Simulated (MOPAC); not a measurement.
**C4H6O (SMILES C1=CCOC1): PM6-ORG**

What is the vertical ionisation energy of C4H6O at PM6-ORG? 

Program for the calculation: MOPAC 23.2.5.

5 further runs of the same task are left out: 5 set aside as unsound or not needed.

## 1. The molecule

The species is C4H6O (11 atoms), meant as a singlet with charge 0. As SMILES, `C1=CCOC1`. The shape was relaxed beforehand at PM6-ORG. This is one conformer, not always the lowest.

Bond lengths: C1–C2 1.334 Å, C2–C3 1.510 Å, C3–O4 1.437 Å, C1–C5 1.510 Å, O4–C5 1.437 Å, C1–H6 1.077 Å, C2–H7 1.077 Å, C3–H8 1.107 Å, C3–H9 1.107 Å, C5–H10 1.107 Å, C5–H11 1.107 Å. Some angles: C1–C2–C3 109.4°, C2–C1–C5 109.4°, C2–C3–O4 106.1°, C3–O4–C5 109.0°, C1–C5–O4 106.1°, C1–C2–H7 128.7°, C3–C2–H7 121.9°, C2–C1–H6 128.7°, C5–C1–H6 121.9°, C2–C3–H8 112.6°.

## 2. The harmonic vibrations at PM6-ORG

Input file input.mop:

```
force thermo(298,398,100) pm6-org aux(precision=6) threads=1
PM6-ORG frequencies

C -0.716497 1 0.817962 1 -0.320944 1
C -0.801647 1 0.089279 1 0.793214 1
C 0.340234 1 -0.897478 1 0.836704 1
O 1.102934 1 -0.676263 1 -0.360437 1
C 0.489257 1 0.379615 1 -1.116887 1
H -1.367053 1 1.606023 1 -0.660913 1
H -1.538165 1 0.142407 1 1.577180 1
H -0.006162 1 -1.948662 1 0.834320 1
H 1.008146 1 -0.736454 1 1.704493 1
H 1.233049 1 1.189631 1 -1.242344 1
H 0.218317 1 -0.022738 1 -2.111708 1
```

Command:

```
$ mopac input.mop
```

input.out:

```text
MOPAC v23.2.5
PM6-ORG CALCULATION RESULTS
[...]
           Empirical Formula: C4 H6 O  =    11 atoms
      MOLECULAR POINT GROUP   :   Cs
[...]
 DIPOLE           X         Y         Z       TOTAL
 POINT-CHG.     0.000    -2.042    -0.001     2.042
 HYBRID        -0.000     0.103    -0.000     0.103
 SUM            0.000    -1.939    -0.001     1.939
          GRADIENT NORM =   0.11712
[...]
          ZERO POINT ENERGY      54.596 KCAL/MOL
[...]
 FREQUENCY           142.51         O  4 -- C  5         +17.0% (295.0%)      0.0%
[...]
 FREQUENCY           360.99         C  1 -- C  2         +25.0% (124.7%)      0.0%
[...]
 FREQUENCY          2860.10         C  3 -- H  9         +27.8% ( 53.2%)     97.5%
[...]
 FREQUENCY          2861.27         C  5 -- H 10         +27.8% ( 53.2%)     97.5%
[...]
 FREQUENCY          2960.72         C  2 -- H  7         +49.2% ( 71.1%)    100.0%
[...]
 FREQUENCY          2975.54         C  1 -- H  6         +48.1% ( 70.8%)     99.9%
[...]
   TEMP. (K)   PARTITION FUNCTION   H.O.F.    ENTHALPY  HEAT CAPACITY ENTROPY
                                   KCAL/MOL   CAL/MOLE    CAL/K/MOL  CAL/K/MOL
 298.00  VIB.     0.2948D+01                  1099.1462    10.3533     5.8366
         ROT.     0.5392D+05                   888.2803     2.9808    24.6318
         INT.     0.1589D+06                  1987.4266    13.3341    30.4684
         TRA.     0.5673D+27                  1480.4672     4.9680    38.6564
         TOT.                      -19.981    3467.8937    18.3021    69.1248
 298.00  VIB.     0.2948D+01                  1099.1462    10.3533     5.8366
         ROT.     0.5392D+05                   888.2803     2.9808    24.6318
[...]
           FORCE CONSTANT IN CARTESIAN COORDINATES (Millidynes/A)
    ATOM   CHEMICAL       X               Y               Z
   NUMBER   SYMBOL  FORCE CONSTANT  FORCE CONSTANT  FORCE CONSTANT
      1       C       14.727485        8.356851        2.246190
      2       C       14.726562        8.359143        2.245803
      3       C        8.170663        7.340253        7.074361
      4       O        6.803721        5.302887        0.838237
      5       C        8.169978        7.338268        7.074332
      6       H        2.317691        3.225886        0.371012
      7       H        2.317228        3.226268        0.371297
      8       H        1.899670        0.860057        2.870063
      9       H        1.898545        0.860122        2.871123
     10       H        1.901004        0.860759        2.869850
[...]
 * JOB ENDED NORMALLY *
[...]
```

Wall time 0.14 s (1 thread of Arm Neoverse V1, shared host).

## 3. The doublet cation: the energy at PM6-ORG

Input file run.mop:

```
pm6-org 1scf disp doublet uhf charge=1 threads=1 aux(precision=6)
C4H6O

C     -0.716497 1     0.817962 1    -0.320944 1
C     -0.801647 1     0.089279 1     0.793214 1
C      0.340234 1    -0.897478 1     0.836704 1
O      1.102934 1    -0.676263 1    -0.360437 1
C      0.489257 1     0.379615 1    -1.116887 1
H     -1.367053 1     1.606023 1    -0.660913 1
H     -1.538165 1     0.142407 1     1.577180 1
H     -0.006162 1    -1.948662 1     0.834320 1
H      1.008146 1    -0.736454 1     1.704493 1
H      1.233049 1     1.189631 1    -1.242344 1
H      0.218317 1    -0.022738 1    -2.111708 1
```

Command:

```
$ mopac run.mop
```

run.out, shortened:

```text
MOPAC v23.2.5
PM6-ORG CALCULATION RESULTS
[...]
           Empirical Formula: C4 H6 O  =    11 atoms
      MOLECULAR POINT GROUP   :   Cs
[...]
     SCF FIELD WAS ACHIEVED
[...]
                              SUM =        201.54654 KCAL/MOL = FINAL HEAT OF FORMATION
          TOTAL ENERGY            =       -853.41581 EV
          ELECTRONIC ENERGY       =      -3115.79733 EV
          CORE-CORE REPULSION     =       2262.38152 EV
          COSMO AREA              =        105.99 SQUARE ANGSTROMS
          COSMO VOLUME            =         91.56 CUBIC ANGSTROMS
          IONIZATION POTENTIAL    =         16.387634 EV
          ALPHA SOMO LUMO (EV)    =        -16.650 -5.371
          BETA  SOMO LUMO (EV)    =        -16.388 -9.348
          NO. OF ALPHA ELECTRONS  =         14
          NO. OF BETA  ELECTRONS  =         13
          MOLECULAR WEIGHT        =         70.0908         POINT GROUP:  Cs
[...]
                             CARTESIAN COORDINATES
   1    C       -0.716497000     0.817962000    -0.320944000
[...]
              NET ATOMIC CHARGES AND DIPOLE CONTRIBUTIONS
  ATOM NO.   TYPE          CHARGE      No. of ELECS.   s-Pop       p-Pop
    1          C           0.018516        3.9815     1.07782     2.90366
    2          C           0.018480        3.9815     1.07782     2.90370
    3          C           0.141427        3.8586     1.03826     2.82032
    4          O          -0.217698        6.2177     1.92336     4.29433
    5          C           0.141397        3.8586     1.03825     2.82035
    6          H           0.135479        0.8645     0.86452
    7          H           0.135482        0.8645     0.86452
    8          H           0.156719        0.8433     0.84328
    9          H           0.156735        0.8433     0.84327
   10          H           0.156736        0.8433     0.84326
   11          H           0.156727        0.8433     0.84327
 DIPOLE           X         Y         Z       TOTAL
 POINT-CHG.    -1.380     0.836     0.441     1.672
 HYBRID         0.249    -0.151    -0.080     0.302
 SUM           -1.131     0.685     0.361     1.371
[...]
                    (S**2)  =    0.756189
[...]
 * JOB ENDED NORMALLY *
[...]
```

Run time: 0.04 s. Hardware: 1 thread of Arm Neoverse V1, shared host.

## 4. Results

At PM6-ORG:

| quantity | value |
| --- | --- |
| run 2, PM6-ORG: heat of formation | -20.0 kcal/mol |
| run 2, PM6-ORG: lowest harmonic wavenumber | 143 cm⁻¹ |
| run 2, PM6-ORG: highest harmonic wavenumber | 2976 cm⁻¹ |
| run 2, PM6-ORG: zero-point energy | 228.4 kJ/mol |
| doublet cation: total energy | -31.36245 Eh |
| doublet cation: HOMO energy (over α and β) | -16.39 eV |
| doublet cation: LUMO energy (over α and β) | -9.35 eV |
| doublet cation: dispersion energy | -72.05 kJ/mol |
| doublet cation: heat of formation | 201.5 kcal/mol |
| doublet cation: ⟨S²⟩ | 0.756 |
| vertical ionisation energy (to the doublet cation) | 9.606 eV |

**Reading.** The program (run 2, PM6-ORG) took a symmetry number of 1 where this shape has 2, so the entropy in its output is too high by R ln(2/1) = 1.38 cal/(mol K). Removing an electron at fixed nuclei costs 9.61 eV (927 kJ/mol). All 27 modes (run 2, PM6-ORG) are real, so the shape is a minimum at this level.
